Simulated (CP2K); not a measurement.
# GFN0-xTB run of B2H4F− (SMILES B[BH2-]F)

What is the energy change on altering one bond length of B2H4F− at GFN0-xTB? 

Program for the calculation: CP2K 2026.2.

## (1) The structure to begin with

The species is B2H4F− (7 atoms), meant as a singlet with charge -1. As SMILES, `B[BH2-]F`. Geometry: relaxed at GFN2-xTB.

Bond lengths: B1–B2 1.681 Å, B2–F3 1.482 Å, B1–H4 1.198 Å, B1–H5 1.194 Å, B2–H6 1.236 Å, B2–H7 1.237 Å. Angles: B1–B2–F3 115.0°, B1–B2–H6 111.7°, B1–B2–H7 111.6°, F3–B2–H6 105.7°, F3–B2–H7 105.6°, B2–B1–H4 120.9°, B2–B1–H5 127.4°, H6–B2–H7 106.6°, H4–B1–H5 111.7°.

## (2) Energy and gradient at GFN0-xTB

Input file molecule.pdb:

```
HETATM    1 B    MOL A   1      -0.557  -0.547  -0.607  1.00  0.00           B
HETATM    2 B    MOL A   1       0.369   0.392   0.435  1.00  0.00           B
HETATM    3 F    MOL A   1       1.834   0.217   0.299  1.00  0.00           F
HETATM    4 H    MOL A   1      -1.753  -0.488  -0.589  1.00  0.00           H
HETATM    5 H    MOL A   1      -0.165  -1.324  -1.424  1.00  0.00           H
HETATM    6 H    MOL A   1       0.112   0.150   1.619  1.00  0.00           H
HETATM    7 H    MOL A   1       0.161   1.600   0.267  1.00  0.00           H
END
```

Input file gas.inp:

```
&GLOBAL
    PROJECT gas
    RUN_TYPE ENERGY_FORCE
    PRINT_LEVEL MEDIUM
&END

&FORCE_EVAL
    METHOD QUICKSTEP
    &DFT
        CHARGE -1
        MULTIPLICITY 1
        &QS
            METHOD XTB
            EPS_DEFAULT 1.0E-10
            &XTB
                GFN_TYPE 0
                CHECK_ATOMIC_CHARGES F
            &END
        &END
        ! cluster boundary conditions
        &POISSON
            PERIODIC NONE
            POISSON_SOLVER ANALYTIC
        &END
        &SCF
            SCF_GUESS ATOMIC
            EPS_SCF 1.0E-06
            MAX_SCF 150
            ADDED_MOS 8
            &DIAGONALIZATION
                ALGORITHM STANDARD
            &END
            &MIXING
                METHOD DIRECT_P_MIXING
                ALPHA 0.4
            &END
            &SMEAR ON
                METHOD FERMI_DIRAC
                ELECTRONIC_TEMPERATURE [K] 300
            &END
        &END
        ! extra output
        &PRINT
            &MOMENTS
                PERIODIC F
                REFERENCE COM
                MAX_MOMENT 1
            &END
            &MO ON
                ENERGIES T
                OCCUPATION_NUMBERS T
                NDIGITS 6
                &EACH
                    QS_SCF 0
                &END
                ADD_LAST NUMERIC
            &END
            &HIRSHFELD OFF
            &END
        &END
    &END
    ! atoms, cell and kinds
    &SUBSYS
        ! vacuum box
        &CELL
            ABC [angstrom] 19.6 18.9 19
            PERIODIC NONE
        &END
        &TOPOLOGY
            COORD_FILE_NAME molecule.pdb
            COORD_FILE_FORMAT PDB
            CONN_FILE_FORMAT OFF
            &CENTER_COORDINATES
            &END
        &END
    &END
    ! extra output
    &PRINT
        &FORCES ON
        &END
    &END
&END
```

On the command line:

```sh
$ OMP_NUM_THREADS=1 cp2k.psmp -i gas.inp -o gas.out
```

The program printed:

```text
CP2K| version string:                                       CP2K version 2026.2
[...]
 GLOBAL| Method name                                                        CP2K
[...]
 GLOBAL| Run type                                                   ENERGY_FORCE
[...]
                             - Atoms:                                          7
[...]
                             - Spherical basis functions:                     20
[...]
 Number of electrons:                                                         18
[...]
  Fermi energy:                                                -0.28888632743690
[...]
 TB_DIPOLE| Moment [Debye]         -0.20191178      -1.29251224      -1.38304102
 TB_DIPOLE| Derivative [a.u.]       0.00000000       0.00000000       0.00000000
[...]
 ENERGY| Total FORCE_EVAL ( QS ) energy [hartree]            -10.132202922868228
 FORCES| Atomic forces [hartree/bohr]
 FORCES|   Atom     x               y               z               |f|
 FORCES|      1  1.28826011E-02  1.21432984E-02  1.35921821E-02   2.23196891E-02
 FORCES|      2  2.29806513E-02 -8.85730414E-03 -9.26161687E-03   2.63123492E-02
 FORCES|      3 -3.88654466E-02  1.52485189E-03  3.31867397E-04   3.88967640E-02
 FORCES|      4 -1.35508771E-03  2.50599975E-03  2.62144151E-03   3.87146652E-03
 FORCES|      5  4.71574644E-03 -9.33513915E-04 -8.43793912E-04   4.88074799E-03
 FORCES|      6 -1.97089252E-04 -3.26509093E-03 -3.05257205E-03   4.47413222E-03
 FORCES|      7 -1.61375338E-04 -3.11824104E-03 -3.38750814E-03   4.60702513E-03
 FORCES| Sum     1.20183811E-16  1.10154941E-16  1.38777878E-17
 FORCES| Total atomic force                                       1.63618007E-16
[...]
```

It took 0.26 s on 1 thread of Arm Neoverse V1, shared host.

## (3) The distorted shape

Input file molecule.pdb:

```
HETATM    1 B    MOL A   1      -1.113  -1.111  -1.231  1.00  0.00           B
HETATM    2 B    MOL A   1       0.369   0.392   0.435  1.00  0.00           B
HETATM    3 F    MOL A   1       1.834   0.217   0.299  1.00  0.00           F
HETATM    4 H    MOL A   1      -2.309  -1.052  -1.214  1.00  0.00           H
HETATM    5 H    MOL A   1      -0.721  -1.888  -2.049  1.00  0.00           H
HETATM    6 H    MOL A   1       0.112   0.150   1.619  1.00  0.00           H
HETATM    7 H    MOL A   1       0.161   1.600   0.267  1.00  0.00           H
END
```

Input file molecule.inp:

```
&GLOBAL
   PROJECT molecule
   RUN_TYPE ENERGY_FORCE
   PRINT_LEVEL MEDIUM
&END GLOBAL

&FORCE_EVAL
   METHOD Quickstep
   &DFT
      CHARGE -1
      &QS
         METHOD XTB
         EPS_DEFAULT 1.0E-10
         &XTB
            GFN_TYPE 0
            CHECK_ATOMIC_CHARGES F
         &END XTB
      &END QS
      &POISSON
         PERIODIC NONE
         POISSON_SOLVER ANALYTIC
      &END POISSON
      &SCF
         SCF_GUESS ATOMIC
         EPS_SCF 1.0E-06
         MAX_SCF 150
         ADDED_MOS 8
         &DIAGONALIZATION
            ALGORITHM STANDARD
         &END DIAGONALIZATION
         &MIXING
            METHOD DIRECT_P_MIXING
            ALPHA 0.4
         &END MIXING
         &SMEAR ON
            METHOD FERMI_DIRAC
            ELECTRONIC_TEMPERATURE [K] 300
         &END SMEAR
      &END SCF
      &PRINT
         &MOMENTS
            PERIODIC F
            REFERENCE COM
            MAX_MOMENT 1
         &END MOMENTS
         &MO ON
            ENERGIES T
            OCCUPATION_NUMBERS T
            NDIGITS 6
            &EACH
               QS_SCF 0
            &END EACH
            ADD_LAST NUMERIC
         &END MO
         &HIRSHFELD OFF
         &END HIRSHFELD
      &END PRINT
   &END DFT
   ! atoms, cell and kinds
   &SUBSYS
      ! vacuum box
      &CELL
         ABC 20.1 19.5 19.7
         PERIODIC NONE
      &END CELL
      &TOPOLOGY
         COORD_FILE_NAME molecule.pdb
         COORD_FILE_FORMAT PDB
         CONN_FILE_FORMAT OFF
         &CENTER_COORDINATES
         &END CENTER_COORDINATES
      &END TOPOLOGY
   &END SUBSYS
   &PRINT
      &FORCES ON
      &END FORCES
   &END PRINT
&END FORCE_EVAL
```

On the command line:

```sh
$ OMP_NUM_THREADS=1 cp2k.psmp -i molecule.inp -o molecule.out
```

The program printed:

```text
CP2K| version string:                                       CP2K version 2026.2
[...]
 GLOBAL| Method name                                                        CP2K
[...]
 GLOBAL| Run type                                                   ENERGY_FORCE
[...]
                             - Atoms:                                          7
[...]
                             - Spherical basis functions:                     20
[...]
 Number of electrons:                                                         18
[...]
  Fermi energy:                                                -0.29355446694566
[...]
 TB_DIPOLE| Moment [Debye]          1.42162457       0.02802201       0.09614531
 TB_DIPOLE| Derivative [a.u.]       0.00000000       0.00000000       0.00000000
[...]
 ENERGY| Total FORCE_EVAL ( QS ) energy [hartree]            -10.050891382405812
 FORCES| Atomic forces [hartree/bohr]
 FORCES|   Atom     x               y               z               |f|
 FORCES|      1  2.57316224E-02  2.58073743E-02  2.85797620E-02   4.63134943E-02
 FORCES|      2  4.40928228E-02 -4.92665548E-03 -4.21816641E-03   4.45672737E-02
 FORCES|      3 -6.16137705E-02  4.44173754E-04 -1.63530189E-03   6.16370685E-02
 FORCES|      4 -4.32914143E-03  1.40383951E-03  1.35340030E-03   4.74804416E-03
 FORCES|      5  3.66472728E-03 -2.84720953E-03 -2.89585567E-03   5.47017442E-03
 FORCES|      6 -3.78096207E-03 -9.92810093E-03 -1.05037155E-02   1.49395750E-02
 FORCES|      7 -3.76529846E-03 -9.95342161E-03 -1.06801228E-02   1.50769061E-02
 FORCES| Sum     2.81892565E-16 -7.80625564E-17  1.23165367E-16
 FORCES| Total atomic force                                       3.17374997E-16
[...]
```

Run time: 0.24 s. Hardware: 1 thread of Arm Neoverse V1, shared host.

## (4) What came out

Level: GFN0-xTB.

| quantity | value |
| --- | --- |
| first shape: total energy | -10.13220 Eh |
| first shape: HOMO energy | -10.44 eV |
| first shape: LUMO energy | -6.97 eV |
| first shape: HOMO–LUMO gap | 3.47 eV |
| first shape: dispersion energy | -3.79 kJ/mol |
| first shape: largest force on an atom | 2.000 eV/Å |
| distorted shape: total energy | -10.05089 Eh |
| distorted shape: HOMO energy | -8.94 eV |
| distorted shape: LUMO energy | -7.08 eV |
| distorted shape: HOMO–LUMO gap | 1.85 eV |
| distorted shape: dispersion energy | -3.82 kJ/mol |
| distorted shape: largest force on an atom | 3.170 eV/Å |
| energy change with the B1–B2 bond stretched from 1.681 to 2.689 Å | 2.213 eV |

In words: With the B1–B2 bond stretched from 1.681 to 2.689 Å the energy rises by 2.21 eV (51 kcal/mol). The first shape isn't relaxed at this level, so the change isn't measured from a minimum. The largest force (first shape) is 2.00 eV/Å: the shape isn't a stationary point for this species at this level.
